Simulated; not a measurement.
The gradient vanishes at this geometry of SiH3 (point group D3h).

```xyz
4

Si     0.0000     0.0000     0.0000
H     -0.7405     0.0000     1.2826
H     -0.7405     0.0000    -1.2826
H      1.4810     0.0000     0.0000
```
Charge 0, spin multiplicity 2.

Question: A frequency calculation with PBE/def2-TZVP, unrestricted follows. What does it show?

Answer: First-order saddle, 637i cm⁻¹. Vibrational wavenumbers (cm⁻¹): 637i, 881, 881, 2210, 2263, 2263. The lowest imaginary mode moves mainly H2, H3, H4. Stepping along it and relaxing lowers the energy by 4.18 kcal/mol: the bonds are kept, in a shape that is pyramidal, angles summing to 334° (that point against this one: sorted bond angles differing by up to 9°), and the point group is then C3v (minimum). At the final point <S²> = 0.75.
